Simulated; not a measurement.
Debugging a relaxed scan of one distance of C₂H₄F, SMILES C[CH]F (Python API).

Run as a notebook:

```python
import dft as az
import numpy as np
```

```python
geometry = (
    az.Crystal.molecule()
    .atom("C", [-0.5077, 0.3015, -0.1158])
    .atom("C", [0.6735, -0.4414, 0.0646])
    .atom("F", [1.0717, -0.8146, 1.2701])
    .atom("H", [-1.1884, -0.1946, -0.7573])
    .atom("H", [-0.3255, 1.2905, -0.6335])
    .atom("H", [-1.0334, 0.5708, 0.8325])
    .atom("H", [1.3712, -0.7802, -0.7064])
)
```

```python
calc = (
    geometry.calculation()
    .basis(gaussian="def2-SVP")
    .functional("PBE", dispersion="d3bj")
)
symbols = [site.symbol for site in geometry.cartesian_sites]
pairs = [(0, 1), (0, 3), (0, 4), (0, 5), (1, 2), (1, 6)]
print("held (A)   E (eV)        ", "  ".join(f"{symbols[i]}{i}-{symbols[j]}{j}" for i, j in pairs))
for length in [1.01, 1.09, 1.18, 1.31, 1.48]:
    summary = calc.relax(constraints=[az.DistanceConstraint((1, 6), at=length)], force_tolerance=0.02, max_steps=60).run(threads=1, pin="off").report
    xyz = np.array(summary["positions_ang"])
    print(f"{length:6.2f} {summary['free_energy_ev']:14.5f}  ", "  ".join(f"{np.linalg.norm(xyz[i] - xyz[j]):.3f}" for i, j in pairs))
```

    held (A)   E (eV)         C0-C1  C0-H3  C0-H4  C0-H5  C1-F2  C1-H6
    DeckWarning: relax.constraints: the input's atoms, or those drawn, lie off the distances that are held; a relaxation that starts there is brought onto them ahead of its first SCF, by positions alone, an atom by 4.18e-2 Å at the most. With the symmetry detection on, the symmetry is detected on the input's atoms as so [...]
      1.01    -4844.92506   1.479  1.108  1.119  1.112  1.353  1.010
      1.09    -4845.09679   1.480  1.108  1.119  1.111  1.351  1.090
      1.18    -4845.02128   1.481  1.108  1.119  1.111  1.349  1.180
      1.31    -4844.64017   1.483  1.107  1.118  1.111  1.344  1.310
      1.48    -4843.95892   1.484  1.107  1.117  1.111  1.337  1.480

The session ran to its end, but the result can't be trusted. Why?

The fault: an open-shell molecule is run without spin. The change:

```diff
--- before
+++ after
@@
     .functional("PBE", dispersion="d3bj")
+    .spin("collinear", total=1)
 )
```

Notebook, run cell by cell (the value of a cell's last expression is shown):

(earlier cells as before)

In [3]:
```python
calc = (
    geometry.calculation()
    .basis(gaussian="def2-SVP")
    .functional("PBE", dispersion="d3bj")
    .spin("collinear", total=1)
)
symbols = [site.symbol for site in geometry.cartesian_sites]
pairs = [(0, 1), (0, 3), (0, 4), (0, 5), (1, 2), (1, 6)]
print("held (A)   E (eV)        ", "  ".join(f"{symbols[i]}{i}-{symbols[j]}{j}" for i, j in pairs))
for length in [1.01, 1.09, 1.18, 1.31, 1.48]:
    summary = calc.relax(constraints=[az.DistanceConstraint((1, 6), at=length)], force_tolerance=0.02, max_steps=60).run(threads=1, pin="off").report
    xyz = np.array(summary["positions_ang"])
    print(f"{length:6.2f} {summary['free_energy_ev']:14.5f}  ", "  ".join(f"{np.linalg.norm(xyz[i] - xyz[j]):.3f}" for i, j in pairs))
```
```text
held (A)   E (eV)         C0-C1  C0-H3  C0-H4  C0-H5  C1-F2  C1-H6
DeckWarning: relax.constraints: the input's atoms, or those drawn, lie off the distances that are held; a relaxation that starts there is brought onto them ahead of its first SCF, by positions alone, an atom by 4.18e-2 Å at the most. With the symmetry detection on, the symmetry is detected on the input's atoms as so [...]
  1.01    -4844.95610   1.478  1.108  1.119  1.112  1.353  1.010
  1.09    -4845.12741   1.480  1.108  1.119  1.111  1.351  1.090
  1.18    -4845.05123   1.481  1.108  1.119  1.111  1.350  1.180
  1.31    -4844.66867   1.482  1.107  1.118  1.111  1.344  1.310
  1.48    -4843.98474   1.483  1.107  1.117  1.111  1.337  1.480
```

Total energies depend on the basis set; only differences at equal settings carry meaning. Warnings are shown shortened and without file and line. The energies are electronic: no zero-point or thermal terms, and the basis set is short of its limit. The run takes the species as open-shell (spin multiplicity 2), which needn't be its ground state. It ran for 100 s on 1 thread of Arm Neoverse V2, with other jobs on the host, peak memory 0.2 GiB.
